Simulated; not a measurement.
A nudged elastic band was laid between two geometries of CH5B + H3P (11 atoms, charge 0, multiplicity 1).

Computed with RKS B3LYP-D4/6-31G* in the program.

```
movable images  : 7
climbing image  : yes
spring          : 5.0 eV/Å²
optimiser       : quadratic models (default)
start path      : through a guess of the saddle point
force threshold : 0.05 eV/Å
iteration limit : 60
end points      : relaxed
```

First end point:

```xyz
11
Properties=species:S:1:pos:R:3
B 0.026 0.110 0.387
C 0.086 0.452 1.910
H -0.831 0.239 2.470
H 0.949 0.031 2.439
H 0.218 1.550 1.946
H 1.030 -0.062 -0.244
H -1.015 0.110 -0.206
P -0.237 -3.360 0.609
H -0.661 -2.668 -0.561
H 1.007 -2.669 0.674
H -0.891 -2.452 1.491
```

Last end point:

```xyz
11
Properties=species:S:1:pos:R:3
B 0.204 -0.864 -0.458
C -0.267 0.367 2.781
H -0.856 0.905 3.529
H 0.785 0.358 3.080
H -0.366 0.869 1.813
H 1.252 -0.325 -0.278
H -0.754 -0.226 -0.768
P 0.007 -2.679 -0.020
H -0.895 -3.179 -0.989
H 1.202 -3.283 -0.475
H -0.632 -0.661 2.699
```

**Question.** Which bonds break or form, and what moves?

**Answer.** Bonds broken: B1–C2, P8–H11. Bonds formed: B1–P8, C2–H11. CH5B + H3P becomes BH4P + CH4.

**Question.** What energy profile does the band end with?

**Answer.** The forces met the threshold. The highest image is number 3 of 0 to 8, 1.16 eV above the first end and 1.49 eV above the last; the last end lies 0.34 eV below the first. A vibrational analysis at the climbing image gives one clearly imaginary mode, 1031i cm⁻¹: a first-order saddle point. The orbitals stay closed-shell, which can raise the energy where a bond breaks towards radicals; this wasn't checked here.

| image | path coordinate (Å) | energy (eV) | B1–C2 (Å) | P8–H11 (Å) | B1–P8 (Å) |
| --- | --- | --- | --- | --- | --- |
| 0 | 0.00 | 0.00 | 1.56 | 1.42 | 3.49 |
| 1 | 0.82 | 0.01 | 1.56 | 1.43 | 3.37 |
| 2 | 1.63 | 0.21 | 1.58 | 1.45 | 2.78 |
| 3 | 2.45 | 1.16 | 1.77 | 1.83 | 2.19 |
| 4 | 3.15 | 0.31 | 2.26 | 2.30 | 1.98 |
| 5 | 3.86 | -0.02 | 2.70 | 2.57 | 1.93 |
| 6 | 4.56 | -0.22 | 3.02 | 2.80 | 1.90 |
| 7 | 5.27 | -0.32 | 3.35 | 3.13 | 1.88 |
| 8 | 5.98 | -0.34 | 3.50 | 3.45 | 1.88 |

**Question.** What is the geometry of the highest image?

**Answer.** 
```xyz
11
Properties=species:S:1:pos:R:3
B -0.134 -0.491 0.412
C -0.008 0.235 2.017
H -0.875 0.128 2.675
H 0.908 0.019 2.573
H 0.035 1.273 1.676
H 0.896 -0.308 -0.154
H -1.198 -0.173 -0.024
P -0.421 -2.657 0.504
H -0.329 -2.589 -0.912
H 0.951 -3.013 0.662
H -0.142 -1.143 1.486
```

**Question.** What are the harmonic wavenumbers there?

**Answer.** 1031i, 133, 200, 260, 357, 435, 714, 736, 740, 897, 968, 995, 1086, 1095, 1150, 1180, 1339, 1509, 1516, 2352, 2393, 2430, 2625, 2724, 3068, 3152, 3154 cm⁻¹.

The run took 8.5 min on 1 thread of Arm Neoverse V1, with other jobs on the host, peak memory 0.13 GiB.
